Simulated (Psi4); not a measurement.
**UHF/3-21G run of CH3BCl (SMILES C[B]Cl)**

Aim: the vertical doublet–quartet gap of CH3BCl at UHF/3-21G, from 2 runs. 

The calculation is run with Psi4 1.11.

2 further runs of the same task are left out: 2 that didn't finish.

## (1) Starting point

The species is CH3BCl (6 atoms), meant as a doublet with charge 0. SMILES: `C[B]Cl`. The shape is that of a PBE0-D4/def2-TZVP optimisation.

Bond lengths: C1–B2 1.544 Å, B2–Cl3 1.727 Å, C1–H4 1.099 Å, C1–H5 1.095 Å, C1–H6 1.091 Å. Angles: C1–B2–Cl3 126.1°, B2–C1–H4 106.5°, B2–C1–H5 113.2°, B2–C1–H6 113.0°, H4–C1–H5 107.2°, H4–C1–H6 106.6°, H5–C1–H6 109.9°.

## (2) Energy and forces at UHF/3-21G

The input, job.py:

```python
import psi4

psi4.set_memory('2200 MB')
psi4.set_num_threads(1)
psi4.core.set_output_file('ch3bcl.out', False)

mol = psi4.geometry("""
0 2
C
B 1 1.543797
Cl 2 1.72746 1 126.06889
H 1 1.099341 2 106.46066 3 -89.20157
H 1 1.094721 4 107.2451 2 -121.46559
H 1 1.091132 5 109.94783 4 115.48294
units angstrom
symmetry c1
no_reorient
no_com
""")

psi4.set_options({
    'reference': 'uhf',
    'puream': True,
    'e_convergence': 1e-09,
    'd_convergence': 1e-08,
    'scf_type': 'pk',
    'maxiter': 100,
})

e = psi4.gradient("hf/3-21G", molecule=mol)
print('gradient / Eh bohr^-1')
print(e.np.round(6))
```

Launch:

```
$ python job.py
```

ch3bcl.out:

```text
[...]
  Running in c1 symmetry.
[...]
  Nuclear repulsion =   76.029339868728272
[...]
  Multiplicity = 2
[...]
  Nalpha       = 16
  Nbeta        = 15
[...]
    Number of basis functions: 37
[...]
   @UHF iter   1:  -521.16938125276181   -5.09671e-01   7.13841e-03 ADIIS/DIIS
[...]
   @UHF iter  15:  -521.21673500232919   -1.13687e-12   6.18582e-09 DIIS
[...]
   @S^2 Observed:                7.528826269E-01
[...]
    Orbital Energies [Eh]
    ---------------------
    Alpha Occupied:
       1A   -104.107830     2A    -11.167942     3A    -10.505611
       4A     -7.969101     5A     -7.965233     6A     -7.964510
       7A     -7.650520     8A     -1.137911     9A     -0.981681
      10A     -0.660272    11A     -0.595150    12A     -0.577570
      13A     -0.550486    14A     -0.487669    15A     -0.484752
      16A     -0.338544
    Alpha Virtual:
      17A      0.081395    18A      0.258107    19A      0.275029
      20A      0.318479    21A      0.346598    22A      0.421740
      23A      0.611871    24A      0.647437    25A      0.657484
[...]
  @UHF Final Energy:  -521.21673500232919
   => Energetics <=
    Nuclear Repulsion Energy =             76.0293398687282718
    One-Electron Energy =                -868.6822900958929949
    Two-Electron Energy =                 271.4362152248355642
    Total Energy =                       -521.2167350023291874
  UHF NO Occupations:
  HONO-2 :   14  A 1.9995016
  HONO-1 :   15  A 1.9994367
[...]
 Multipole Moments:
 ------------------------------------------------------------------------------------
     Multipole            Electronic (a.u.)      Nuclear  (a.u.)        Total (a.u.)
 ------------------------------------------------------------------------------------
 L = 1.  Multiply by 2.5417464519 to convert [e a0] to [Debye]
 Dipole X            :         -0.0939361            0.1274951            0.0335590
 Dipole Y            :         -1.6773652            2.0373909            0.3600257
 Dipole Z            :          5.7863290           -6.5415393           -0.7552104
 Magnitude           :                                                    0.8373096
[...]
  -Total Gradient:
     Atom            X                  Y                   Z
    ------   -----------------  -----------------  -----------------
       1       -0.002093544404     0.001728436095     0.011997211935
       2        0.001450138377    -0.028258586814     0.009308988699
       3        0.000018907555     0.026950411903    -0.019481899608
       4        0.003763884020     0.000274399015     0.001099346115
       5       -0.002080071627    -0.005126831741    -0.000607316734
       6       -0.001059313921     0.004432171543    -0.002316330413
[...]
```

The script printed:

```text
gradient / Eh bohr^-1
[[-2.0940e-03  1.7280e-03  1.1997e-02]
 [ 1.4500e-03 -2.8259e-02  9.3090e-03]
 [ 1.9000e-05  2.6950e-02 -1.9482e-02]
 [ 3.7640e-03  2.7400e-04  1.0990e-03]
 [-2.0800e-03 -5.1270e-03 -6.0700e-04]
 [-1.0590e-03  4.4320e-03 -2.3160e-03]]
```

It took 2.2 s on 1 thread of AMD EPYC 7R43 (Zen 3), shared host; peak memory 0.18 GiB.

## (3) The quartet: a single-point energy at UHF/3-21G

The input, ch3bcl.json:

```json
{
  "schema_name": "qcschema_input",
  "schema_version": 1,
  "molecule": {
    "schema_name": "qcschema_molecule",
    "schema_version": 2,
    "symbols": ["C", "B", "Cl", "H", "H", "H"],
    "geometry": [-0.5478316, 0.61453894, -0.59035044, 0.36906351, -2.00216483, 0.31690707, 2.77374001, -2.56190171, 2.45248656, -2.02862099, 1.21263725, 0.738316, 0.93390265, 2.0575338, -0.54745366, -1.42107405, 0.5582251, -2.45739985],
    "molecular_charge": 0,
    "molecular_multiplicity": 4,
    "fix_symmetry": "c1",
    "fix_com": true,
    "fix_orientation": true
  },
  "driver": "energy",
  "model": {
    "method": "hf",
    "basis": "3-21G"
  },
  "keywords": {
    "reference": "uhf",
    "puream": true,
    "e_convergence": 1e-09,
    "d_convergence": 1e-08,
    "scf_type": "pk",
    "maxiter": 100,
    "scf_properties": ["WIBERG_LOWDIN_INDICES", "LOWDIN_CHARGES", "QUADRUPOLE"]
  }
}
```

Launch:

```
$ psi4 --qcschema ch3bcl.json -n 1 --memory 2200MB
```

stdout:

```text
[...]
  Running in c1 symmetry.
[...]
  Nuclear repulsion =   76.029351733043185
[...]
  Multiplicity = 4
[...]
  Nalpha       = 17
  Nbeta        = 14
[...]
    Number of basis functions: 37
[...]
   @UHF iter   1:  -520.91654362289751   -2.56833e-01   7.41216e-03 DIIS/ADIIS
[...]
   @UHF iter  25:  -520.99316815851478   -2.61480e-12   5.67801e-09 DIIS
[...]
   @S^2 Observed:                3.755606969E+00
[...]
    Orbital Energies [Eh]
    ---------------------
    Alpha Occupied:
       1A   -104.245921     2A    -11.131908     3A    -10.642656
       4A     -8.122262     5A     -8.100318     6A     -8.097651
       7A     -7.539611     8A     -1.270180     9A     -0.941996
      10A     -0.728854    11A     -0.671120    12A     -0.619880
      13A     -0.551644    14A     -0.538066    15A     -0.517658
      16A     -0.319493    17A     -0.230749
    Alpha Virtual:
      18A      0.248681    19A      0.301605    20A      0.352711
      21A      0.367311    22A      0.434178    23A      0.652174
      24A      0.660097    25A      0.671103    26A      0.686542
[...]
  @UHF Final Energy:  -520.99316815851478
   => Energetics <=
    Nuclear Repulsion Energy =             76.0293517330431854
    One-Electron Energy =                -867.2173248962365051
    Two-Electron Energy =                 270.1948050046785283
    Total Energy =                       -520.9931681585147771
  UHF NO Occupations:
  HONO-2 :   15  A 1.0000000
  HONO-1 :   16  A 1.0000000
[...]
 Multipole Moments:
 ------------------------------------------------------------------------------------
     Multipole            Electronic (a.u.)      Nuclear  (a.u.)        Total (a.u.)
 ------------------------------------------------------------------------------------
 L = 1.  Multiply by 2.5417464519 to convert [e a0] to [Debye]
 Dipole X            :        -42.3263437           43.1961157            0.8697721
 Dipole Y            :         46.0870458          -46.0475234            0.0395224
 Dipole Z            :        -36.6689441           37.4681667            0.7992226
 Magnitude           :                                                    1.1818723
 L = 2.  Multiply by 1.3450342976 to convert [e a0^2] to [Debye ang]
 Quadrupole XX       :       -158.2637665          140.2804568          -17.9833097
 Quadrupole XY       :        125.7061822         -127.8491750           -2.1429928
[...]
```

The result, in JSON:

```text
{
 "driver": "energy",
 "model": {
  "method": "hf",
  "basis": "3-21G"
 },
 "success": true,
 "return_result": -520.9931681585148,
 "properties": {
  "calcinfo_nbasis": 37,
  "calcinfo_nmo": 37,
  "calcinfo_nalpha": 17,
  "calcinfo_nbeta": 14,
  "calcinfo_natom": 6,
  "nuclear_repulsion_energy": 76.02935173304319,
  "return_energy": -520.9931681585148,
  "scf_one_electron_energy": -867.2173248962365,
  "scf_two_electron_energy": 270.1948050046785,
  "scf_dipole_moment": [0.8697720538230982, 0.039522389905869204, 0.7992225990594406],
  "scf_total_energy": -520.9931681585148,
  "scf_iterations": 25
 }
}
```

It took 2.3 s on 1 thread of AMD EPYC 7R43 (Zen 3), shared host; peak memory 0.18 GiB.

## (4) Results

At UHF/3-21G:

| quantity | value |
| --- | --- |
| doublet: total energy | -521.21674 Eh |
| doublet: dipole moment | 2.13 D |
| doublet: HOMO energy (highest over α and β) | -9.21 eV |
| doublet: LUMO energy (lowest over α and β) | 2.21 eV |
| doublet: ⟨S²⟩ | 0.753 |
| doublet: largest force on an atom | 1.710 eV/Å |
| quartet: total energy | -520.99317 Eh |
| quartet: dipole moment | 3.00 D |
| quartet: HOMO energy (highest over α and β) | -6.28 eV |
| quartet: LUMO energy (lowest over α and β) | -3.54 eV |
| quartet: ⟨S²⟩ | 3.756 |
| vertical energy of the quartet above the doublet | 6.084 eV |

At this shape the quartet lies 6.08 eV (587 kJ/mol) above the doublet. The largest force (doublet) is 1.71 eV/Å: the shape isn't a stationary point for this species at this level.
